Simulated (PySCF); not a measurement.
Species: fumaronitrile, C₄H₂N₂.
Cartesian coordinates in Å at the PBE0-D3(BJ)/def2-SVP level; atoms count from 1:
```xyz
8
C4H2N2 angstrom
N     -2.9278    0.1177    0.5488
C     -1.8103   -0.1370    0.3741
C     -0.4433   -0.4724    0.1604
C      0.4775    0.4492   -0.1815
C      1.8449    0.1156   -0.3951
N      2.9634   -0.1355   -0.5695
H     -0.1671   -1.5239    0.2866
H      0.2008    1.5006   -0.3075
```

Theory: MP2 and CCSD/aug-cc-pVDZ in PySCF, restricted Hartree–Fock reference, 6 core orbitals frozen, non-relativistic, gas phase, PBE0-D3(BJ)/def2-SVP geometry.

E(HF) = -261.52281 Eh.

Task: How large is the problem?

Result: 156 basis functions and 40 electrons; 6 orbitals frozen, which leaves o = 14 correlated occupied and v = 136 virtual orbitals. That is o·v = 1904 singles and o·v(o·v + 1)/2 = 1813560 distinct closed-shell doubles amplitudes before symmetry; the costliest CCSD step grows as o²v⁴ = 6.7 × 10^10.

Task: What are the MP2 and CCSD correlation energies?

Result: MP2 -0.8398 Eh and CCSD -0.8580 Eh, which gives totals of -262.36257 and -262.38080 Eh. That is 0.834 eV for each correlated electron at CCSD (2253 kJ/mol in all, 0.327 % of the total energy); MP2 gives 97.9 % of the CCSD value.

Task: What is the T1 diagnostic?

Result: 0.0136, below the customary warning level of 0.02. It is the norm of the spatial-orbital singles amplitudes over the root of the number of correlated electrons, so the norm is 0.072.

Connected triples and the basis-set limit are missing.

The job also held the EOM ionisation roots. On AMD EPYC 7B13, one thread, on a shared host, this took 3.2 min wall and 2.9 GiB of memory at its peak.
